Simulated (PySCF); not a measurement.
**AlHF (SMILES [F][AlH]) at UHF/6-31+G(d) (spherical functions)**

What is the vertical doublet–quartet gap of AlHF at UHF/6-31+G* (spherical functions)? 

The calculation is run with PySCF 2.14.0.

11 further runs of the same task are left out: 1 for a faulty analytic Hessian, 1 that didn't finish, 9 set aside as unsound or not needed.

## 1. Starting point

AlHF: 3 atoms, total charge 0, spin state doublet. SMILES: `[F][AlH]`. The coordinates come from a PBE0-D4/def2-TZVP relaxation.

Bond lengths: F1–Al2 1.656 Å, Al2–H3 1.607 Å. Angles: F1–Al2–H3 115.5°.

## 2. A stability test at UHF/6-31+G(d) (spherical functions)

The input, job.py:

```python
# [F][AlH]
from pyscf import gto

molecule = gto.M(
    atom=[
    ('F', (0.907100, 0.893200, 0.585600)),
    ('Al', (-0.432500, 0.318000, -0.199500)),
    ('H', (-0.485400, -1.276100, -0.399300)),
],
    verbose=4,
    basis='6-31+g*',
    spin=1,
    symmetry=True,
    max_memory=1860,
)

calc0 = molecule.UHF()
calc0.max_cycle = 100
calc0.kernel()
if not calc0.converged:
    calc0 = calc0.newton().run(calc0.mo_coeff, calc0.mo_occ)

etot = calc0.e_tot
print('Final energy', etot)
mo_i, mo_e, stable_i, stable_e = calc0.stability(internal=True, external=True, return_status=True)
print('stable: internal', stable_i, 'external', stable_e)
```

Command:

```sh
$ OMP_NUM_THREADS=1 python job.py
```

Standard output:

```text
PySCF version 2.14.0

[INPUT] num. atoms = 3
[INPUT] num. electrons = 23
[INPUT] charge = 0
[INPUT] spin (= nelec alpha-beta = 2S) = 1
[INPUT] symmetry True subgroup None
[INPUT] Mole.unit = angstrom
[INPUT] Symbol           X                Y                Z      unit          X                Y                Z       unit  Magmom
[INPUT]  1 F      0.907100000000   0.893200000000   0.585600000000 AA    1.714170567593   1.687903374462   1.106623618545 Bohr   0.0
[INPUT]  2 Al    -0.432500000000   0.318000000000  -0.199500000000 AA   -0.817306548874   0.600932907612  -0.377000361851 Bohr   0.0
[INPUT]  3 H     -0.485400000000  -1.276100000000  -0.399300000000 AA   -0.917273060864  -2.411479507557  -0.754567641539 Bohr   0.0

[... 36 lines left out ...]
WARN: alpha-A' HOMO -0.119042043340377 > system LUMO -0.119042043340377
[... 1 line left out ...]
WARN: beta-A' LUMO -0.119042043340377 < system HOMO -0.119042043340377
[... 46 lines left out ...]
converged SCF energy = -341.963371582223  <S^2> = 0.75680297  2S+1 = 2.0067914
Final energy -341.96337158222286
[... 6 lines left out ...]
stable: internal True external True
```

It took 1.5 s on 1 thread of Arm Neoverse V1, shared host; peak memory 0.13 GiB.

## 3. The quartet

The input, job.py:

```python
from pyscf import gto

mol = gto.M(
    atom=[
    ('F', (0.907100, 0.893200, 0.585600)),
    ('Al', (-0.432500, 0.318000, -0.199500)),
    ('H', (-0.485400, -1.276100, -0.399300)),
],
    basis='6-31+g*',
    spin=3,
    symmetry=True,
    verbose=4,
    max_memory=1860,
)

mf = mol.UHF()
mf.max_cycle = 100
mf.kernel()
if not mf.converged:
    mf = mf.newton().run(mf.mo_coeff, mf.mo_occ)

e_final = mf.e_tot
print(f'total energy: {e_final:.8f} hartree')
mo_i, mo_e, stable_i, stable_e = mf.stability(internal=True, external=True, return_status=True)
print('stable: internal', stable_i, 'external', stable_e)
```

Command:

```sh
$ OMP_NUM_THREADS=1 python job.py
```

Standard output:

```text
PySCF version 2.14.0

[INPUT] num. atoms = 3
[INPUT] num. electrons = 23
[INPUT] charge = 0
[INPUT] spin (= nelec alpha-beta = 2S) = 3
[INPUT] symmetry True subgroup None
[INPUT] Mole.unit = angstrom
[INPUT] Symbol           X                Y                Z      unit          X                Y                Z       unit  Magmom
[INPUT]  1 F      0.907100000000   0.893200000000   0.585600000000 AA    1.714170567593   1.687903374462   1.106623618545 Bohr   0.0
[INPUT]  2 Al    -0.432500000000   0.318000000000  -0.199500000000 AA   -0.817306548874   0.600932907612  -0.377000361851 Bohr   0.0
[INPUT]  3 H     -0.485400000000  -1.276100000000  -0.399300000000 AA   -0.917273060864  -2.411479507557  -0.754567641539 Bohr   0.0

[... 38 lines left out ...]
WARN: alpha-A' HOMO -0.119042043340377 > system LUMO -0.462314860779392
[... 3 lines left out ...]
WARN: beta-A' LUMO -0.462314860779392 < system HOMO 0.00968969322129976
[... 7 lines left out ...]
WARN: HOMO -0.242831686588786 >= LUMO -0.254312484751332
[... 3 lines left out ...]
WARN: beta-A' LUMO -0.254312484751332 < system HOMO -0.242831686588786
[... 43 lines left out ...]
total energy: -341.77008533 hartree
[... 6 lines left out ...]
stable: internal True external False
```

Run time: 1.5 s. Hardware: 1 thread of Arm Neoverse V1, shared host; peak memory 0.13 GiB.

## 4. Outcome

At UHF/6-31+G* (spherical functions):

```
                                        quantity          value
                           doublet: total energy  -341.96337 Eh
                          doublet: dipole moment         2.03 D
     doublet: HOMO energy (highest over α and β)       -8.88 eV
      doublet: LUMO energy (lowest over α and β)        0.39 eV
                                   doublet: ⟨S²⟩          0.757
                           quartet: total energy  -341.77009 Eh
                          quartet: dipole moment         3.70 D
     quartet: HOMO energy (highest over α and β)       -6.67 eV
      quartet: LUMO energy (lowest over α and β)       -3.37 eV
                                   quartet: ⟨S²⟩          3.751
vertical energy of the quartet above the doublet       5.260 eV
```

In words: At this shape the quartet lies 5.26 eV (507 kJ/mol) above the doublet.
